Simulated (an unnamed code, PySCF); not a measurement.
**F4Si (SMILES F[Si](F)(F)F): values from several kinds of calculation**

**Molecular properties.** Dipole moment: 0.00 D (PBE/def2-TZVP, PySCF) [1]. Dipole moment: 0.00 D (PBE0/def2-TZVP, PySCF) [1]. Dipole moment: 0.00 D (ωB97X/def2-TZVP, PySCF) [1]. Highest occupied level: -10.58 eV (PBE/def2-TZVP, PySCF) [1]. Highest occupied level: -12.76 eV (PBE0/def2-TZVP, PySCF) [1]. Highest occupied level: -15.31 eV (ωB97X/def2-TZVP, PySCF) [1]. Mean static polarisability: 22.0 bohr³ (PBE/def2-TZVP, PySCF) [1]. Mean static polarisability: 20.6 bohr³ (PBE0/def2-TZVP, PySCF) [1]. Mean static polarisability: 20.7 bohr³ (ωB97X/def2-TZVP, PySCF) [1]. Orbital gap: 9.65 eV (PBE/def2-TZVP, PySCF) [1]. Orbital gap: 12.92 eV (PBE0/def2-TZVP, PySCF) [1]. Orbital gap: 17.70 eV (ωB97X/def2-TZVP, PySCF) [1]. Atomisation energy: 576.5 kcal/mol (CCSD(T)/CBS(cc-pV(Q+d)Z,cc-pV(5+d)Z) + [CCSDT(Q) - CCSD(T)]/cc-pV(D+d)Z + core + X2C, the unnamed code) [2]. Atomisation energy De: 576.3 kcal/mol (RI-MP2/CBS(aug-cc-pV(T+d)Z,aug-cc-pV(Q+d)Z)+[CCSD(T)-MP2]/aug-cc-pV(T+d)Z, the unnamed code) [3]. Dipole moment: 0.0 D (measured (NIST CCCBDB, as tabulated in the package chemicals)) [4].

[1] gas phase, geometry ωB97X-D3(BJ)/def2-SVP. [2] electronic, to ground-state atoms. No spin-orbit coupling. [3] geometry B3LYP-D3(BJ)/def2-TZVP (unnamed code). Frozen core, no spin-orbit coupling. [4] gas phase.

Read each number with its level of theory.
